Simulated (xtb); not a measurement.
ClNa, charge -1, doublet, at the geometry of the source list (GFN-xTB shapes and energies of metal compounds can be far from the true ones) (a state made from the parent by changing its charge; the spin is typed, not shown lowest); GFN0-xTB in xtb.

Here is a job for xtb.
```
$ xtb mol.xyz --gfn 0 --chrg -1 --uhf 1 --hess --json

# file mol.xyz
2

Na    -0.68920000    -0.60870000    -0.64730000
Cl     0.68920000     0.60870000     0.64730000
```

Task: Write the output that xtb gives for this input, abridged.

Result: 
```
   ID    Z sym.   atoms
    1   11 Na     1
    2   17 Cl     2

           -------------------------------------------------
          |                Calculation Setup                |
           -------------------------------------------------

           -------------------------------------------------
          |                 G F N 0 - x T B                 |
           -------------------------------------------------

          ...................................................
          :                      SETUP                      :
          :.................................................:
          :  # basis functions                  14          :
          :  # atomic orbitals                  13          :
          :  # shells                            5          :
          :  # electrons                         9          :
          :  electronic temp.          300.0000000     K    :
          :  accuracy                    1.0000000          :
          :  -> integral cutoff          0.2500000E+02      :
          :  -> integral neglect         0.1000000E-07      :
          ...................................................

         :::::::::::::::::::::::::::::::::::::::::::::::::::::
         ::                     SUMMARY                     ::
         :::::::::::::::::::::::::::::::::::::::::::::::::::::
         :: total energy              -5.738973230814 Eh    ::
         :: gradient norm              0.036728767069 Eh/a0 ::
         :: HOMO-LUMO gap              4.627384189299 eV    ::
         ::.................................................::
         :: H0 energy                 -4.658415234775 Eh    ::
         :: repulsion energy           0.003371237515 Eh    ::
         :: electrostat energy        -1.083813739950 Eh    ::
         :: -> Gsolv                   0.000000000000 Eh    ::
         ::    -> Gsasa                0.000000000000 Eh    ::
         ::    -> Gshift               0.000000000000 Eh    ::
         :: dispersion energy         -0.000115493604 Eh    ::
         :: short-range corr.          0.000000000000 Eh    ::
         :: add. restraining           0.000000000000 Eh    ::
         :: total charge              -1.000000000000 e     ::
         :::::::::::::::::::::::::::::::::::::::::::::::::::::

           -------------------------------------------------
          |                Numerical Hessian                |
           -------------------------------------------------
step length          :   0.00500
SCC accuracy         :   0.30000
Hessian scale factor :   1.00000
frozen atoms in %    :   0.00000    0
RMS gradient         :   0.03673 !! INCOMPLETELY OPTIMIZED GEOMETRY !!

writing file <hessian>.

 vibrational frequencies (cm⁻¹)
eigval :        0.00     0.00     0.00     0.00     0.00   281.95
           -------------------------------------------------
          |                Property Printout                |
           -------------------------------------------------

    * Orbital Energies and Occupations

         #    Occupation            Energy/Eh            Energy/eV
      -------------------------------------------------------------
         1        2.0000           -0.9562469             -26.0208
         2        2.0000           -0.4122953             -11.2191
         3        2.0000           -0.4122953             -11.2191
         4        2.0000           -0.4122066             -11.2167
         5        1.0000           -0.2723267              -7.4104 (HOMO)
         6                         -0.1022735              -2.7830 (LUMO)
         7                         -0.1022735              -2.7830
         8                         -0.0344455              -0.9373
         9                         -0.0343774              -0.9355
        10                         -0.0343774              -0.9355
        11                         -0.0338986              -0.9224
        12                         -0.0338986              -0.9224
        13                          0.0781634               2.1269
      -------------------------------------------------------------
                  HL-Gap            0.1700532 Eh            4.6274 eV
             Fermi-level            0.0000000 Eh            0.0000 eV

     #   Z          covCN         q      C6AA      α(0)
     1  11 Na       0.688     0.209   142.377    39.561
     2  17 Cl       0.688    -1.209   142.242    18.227

 Mol. C6AA /au·bohr⁶  :        488.026004
 Mol. C8AA /au·bohr⁸  :      39448.494563
 Mol. α(0) /au        :         57.787624

Wiberg/Mayer (AO) data.
largest (>0.10) Wiberg bond orders for each atom

 ---------------------------------------------------------------------------
     #   Z sym  total        # sym  WBO       # sym  WBO       # sym  WBO
 ---------------------------------------------------------------------------
     1  11 Na   0.190 --     2 Cl   0.190
     2  17 Cl   0.190 --     1 Na   0.190
 ---------------------------------------------------------------------------

Molecule has the following symmetry elements: (Cinf) (sigma)
It seems to be the Cinfv point group

 dipole moment from electron density (au)
     X       Y       Z
  -0.0192  -0.0170  -0.0181  total (Debye):    0.080

           -------------------------------------------------
          |               Frequency Printout                |
           -------------------------------------------------
 vibrational frequencies (cm⁻¹)
eigval :        0.00     0.00     0.00     0.00     0.00   281.95
 reduced masses (amu)
   1: 27.89   2: 27.89   3: 30.55   4: 30.55   5: 30.55   6: 27.89
 IR intensities (km·mol⁻¹)
   1: 25.36   2: 25.36   3: 16.68   4: 16.68   5: 16.68   6:  8.63
 Raman intensities (Ä⁴*amu⁻¹)
   1:  0.00   2:  0.00   3:  0.00   4:  0.00   5:  0.00   6:  0.00
 output can be read by thermo (or use thermo option).
 writing <g98.out> molden fake output.
 recommended (thermochemical) frequency scaling factor: 1.0
           -------------------------------------------------
          |             Thermodynamic Functions             |
           -------------------------------------------------

cin symmetry found (for desy threshold:  0.10E+00) used in thermo

          ...................................................
          :                      SETUP                      :
          :.................................................:
          :  # frequencies                           1      :
          :  # imaginary freq.                       0      :
          :  linear?                              true      :
          :  only rotor calc.                    false      :
          :  symmetry                              cin      :
          :  rotational number                       1      :
          :  scaling factor                  1.0000000      :
          :  rotor cutoff                   50.0000000 cm⁻¹ :
          :  imag. cutoff                  -20.0000000 cm⁻¹ :
          :.................................................:

    mode    ω/cm⁻¹     T·S(HO)/kcal·mol⁻¹    T·S(FR)/kcal·mol⁻¹   T·S(vib)
   ------------------------------------------------------------------------
       1    281.95    -0.45373 ( 99.90%)    -0.54376 (  0.10%)    -0.45382
   ------------------------------------------------------------------------

   temp. (K)  partition function   enthalpy   heat capacity  entropy
                                   cal/mol     cal/K/mol   cal/K/mol   J/K/mol
 298.15  VIB   1.35                  278.127      1.706      1.522
         ROT   867.                  592.502      1.987     15.431
         INT  0.117E+04              870.629      3.694     16.954
         TR   0.432E+27             1481.254      4.968     38.100
         TOT                        2351.8827     8.6618    55.0533   230.3429

       T/K    H(0)-H(T)+PV         H(T)/Eh          T*S/Eh         G(T)/Eh
   ------------------------------------------------------------------------
    298.15    0.374796E-02    0.439029E-02    0.261576E-01   -0.217673E-01
   ------------------------------------------------------------------------

         :::::::::::::::::::::::::::::::::::::::::::::::::::::
         ::                  THERMODYNAMIC                  ::
         :::::::::::::::::::::::::::::::::::::::::::::::::::::
         :: total free energy          -5.760740525450 Eh   ::
         ::.................................................::
         :: total energy               -5.738973230814 Eh   ::
         :: zero point energy           0.000642325499 Eh   ::
         :: G(RRHO) w/o ZPVE           -0.022409620135 Eh   ::
         :: G(RRHO) contrib.           -0.021767294636 Eh   ::
         :::::::::::::::::::::::::::::::::::::::::::::::::::::

           -------------------------------------------------
          | TOTAL ENERGY               -5.738973230814 Eh   |
          | TOTAL ENTHALPY             -5.734582941620 Eh   |
          | TOTAL FREE ENERGY          -5.760740525450 Eh   |
          | GRADIENT NORM               0.036728767069 Eh/α |
          | HOMO-LUMO GAP               4.627384189299 eV   |
           -------------------------------------------------
########################################################################
[WARNING] Runtime exception occurred
-1- hessian_numhess: Hessian on incompletely optimized geometry!
########################################################################

normal termination of xtb
```
